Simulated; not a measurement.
# AlH3SSi: active-space calculation

A script is to give an active-space calculation; the system is AlH3SSi.

All numbers are computed with an electronic-structure code, driven from Python. Level of theory: SC-NEVPT2/cc-pVDZ.

### Step 1. Starting point

Bond lengths: Al1–Si2 2.316 Å, Al1–S3 2.333 Å, Si2–S3 2.154 Å, Al1–H4 1.561 Å, Si2–H5 1.486 Å, Si2–H6 1.469 Å. Angles: Al1–Si2–S3 62.8°, Al1–Si2–H5 115.7°, Al1–Si2–H6 116.4°, S3–Si2–H5 112.6°, S3–Si2–H6 112.7°, H5–Si2–H6 121.9°, Si2–Al1–S3 55.2°, Si2–Al1–H4 134.7°, S3–Al1–H4 145.6°, Al1–S3–Si2 62.0°.

The script holds or builds the structure itself.

### Step 2. Script

cas.py reads:

```python
import dft as az


def main() -> None:
    mol = (
        az.Crystal.molecule()
        .atom("Al", [-1.2118, -0.6658, -0.3347])
        .atom("Si", [0.7725, 0.2666, 0.412])
        .atom("S", [-0.8488, 1.6168, -0.0197])
        .atom("H", [-1.5823, -1.7807, -1.3619])
        .atom("H", [1.8645, 0.3472, -0.5923])
        .atom("H", [1.0481, 0.1518, 1.8505])
    )

    base = (
        mol.calculation()
        .basis(gaussian="cc-pVDZ")
        .correlation(active_electrons=6, active_orbitals=7)
    )
    for method in ["sc_nevpt2"]:
        r = (base if method is None else base.correlation(method)).run().report
        space = r["configurations"]
        state = space["states"][0]
        print(method or "casscf", f"total {r['free_energy_ev'] / 27.211386246:.6f} Ha, active-space state {state['energy']['hartree']:.6f} Ha, mean field {r['reference_energy_ev'] / 27.211386246:.6f} Ha")
        print("  determinants", state["n_determinants"], " natural occupations", [round(n, 3) for n in space["natural_occupations"]])


if __name__ == "__main__":
    main()
```

### Step 3. The input behind the calls

The package turns the script's settings into the engine's input:

```yaml
crystal:
  periodic: [false, false, false]
  atoms:
    - { symbol: Al, position_ang: [-1.2118, -0.6658, -0.3347] }
    - { symbol: Si, position_ang: [0.7725, 0.2666, 0.412] }
    - { symbol: S, position_ang: [-0.8488, 1.6168, -0.0197] }
    - { symbol: H, position_ang: [-1.5823, -1.7807, -1.3619] }
    - { symbol: H, position_ang: [1.8645, 0.3472, -0.5923] }
    - { symbol: H, position_ang: [1.0481, 0.1518, 1.8505] }
basis:
  gaussian:
    orbitals: cc-pVDZ
correlation:
  method: sc_nevpt2
  active_space:
    window:
      electrons: 6
      orbitals: 7
```

### Step 4. Launch

The run is started by

```console
$ python cas.py
```

The program printed:

```text
sc_nevpt2 total -930.404464 Ha, active-space state -930.191600 Ha, mean field -930.125127 Ha
  determinants 1225  natural occupations [1.976, 1.971, 1.964, 0.031, 0.024, 0.02, 0.014]
```

Wall time 13 s (1 thread of Arm Neoverse V1, shared host); peak memory 0.23 GiB.

### Step 5. The run's own record

From the engine's report, whether the script printed it or not:

```csv
item,value
SCF cycles in all,11
orbitals,69
total energy (eV),-25317.59523
```

### Step 6. Summary of results

| quantity | value |
| --- | --- |
| total energy | -25317.5952 eV |
| natural occupations | 1.976, 1.971, 1.964, 0.031, 0.024, 0.02, 0.014 |

What this shows: The natural occupations stay near whole numbers, so one determinant describes the state well. The geometry is a force-field or estimated start, not a minimum of this method, and the basis set is short of its limit. The active space starts as a window about the frontier orbitals and is then optimised, not chosen by chemistry.
